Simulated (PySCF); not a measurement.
Isomers of C10H9N, from PySCF 2.14.0, PBE0-D3(BJ)/def2-SVP geometry optimisation, gas phase. One conformer each, no zero-point energy, no frequencies.

Question: Which isomer lies lowest at this level?
A. `Cc1cccc2ccncc12` (8-methylisoquinoline): A = 1916, B = 1140, C = 717.8 MHz, dipole 2.39 D
B. `[cH:1]1[cH:2][cH:3][c:4](-[n:5]2[cH:6][cH:7][cH:8][cH:9]2)[cH:10][cH:11]1` with C3–C4–N5–C6 145° (N-phenylpyrrole): A = 3521, B = 705.4, C = 605.2 MHz, dipole 1.55 D
C. `[N:1]#[C:2]/[CH:3]=[CH:4]\[C@:5]12[CH:6]=[CH:7][C@H:8]([CH:9]=[CH:10]1)[CH2:11]2` with C3–C4–C5–C6 64°: A = 2316, B = 873.2, C = 819.0 MHz, dipole 3.77 D

Answer: A. That is 8-methylisoquinoline, `CC1=C2C=NC=CC2=CC=C1`, 12.1 kcal/mol below the next.

```json
{"SMILES": "Cc1cccc2ccncc12", "mapped SMILES": "[CH3:1][c:2]1[cH:3][cH:4][cH:5][c:6]2[cH:7][cH:8][n:9][cH:10][c:11]12", "E (Eh)": "-440.43059", "relative (kcal/mol)": "0.0", "relative (kJ/mol)": "0.0", "dipole (D)": "2.39"}
{"SMILES": "c1ccc(-n2cccc2)cc1", "mapped SMILES": "[cH:1]1[cH:2][cH:3][c:4](-[n:5]2[cH:6][cH:7][cH:8][cH:9]2)[cH:10][cH:11]1", "E (Eh)": "-440.41134", "relative (kcal/mol)": "12.1", "relative (kJ/mol)": "50.6", "dipole (D)": "1.55"}
{"SMILES": "N#C/C=C\\[C@]12C=C[C@H](C=C1)C2", "mapped SMILES": "[N:1]#[C:2]/[CH:3]=[CH:4]\\[C@:5]12[CH:6]=[CH:7][C@H:8]([CH:9]=[CH:10]1)[CH2:11]2", "E (Eh)": "-440.29901", "relative (kcal/mol)": "82.6", "relative (kJ/mol)": "345.5", "dipole (D)": "3.77"}
```

As drawn, the lowest has an aromatic ring, which the highest lacks; the highest has a C≡N group, a C=C bond outside aromatic rings and a quaternary carbon, which the lowest lacks.

Time and hardware: 3 timed runs behind this (PBE0-D3(BJ)/def2-SVP geometry optimisation; inputs of 20 atoms) took 55 s to 2.1 min of wall time each, on 1 to 2 threads of AMD EPYC 9R45 or Intel Xeon Platinum 8488C. The hosts were shared, so the times are rough.
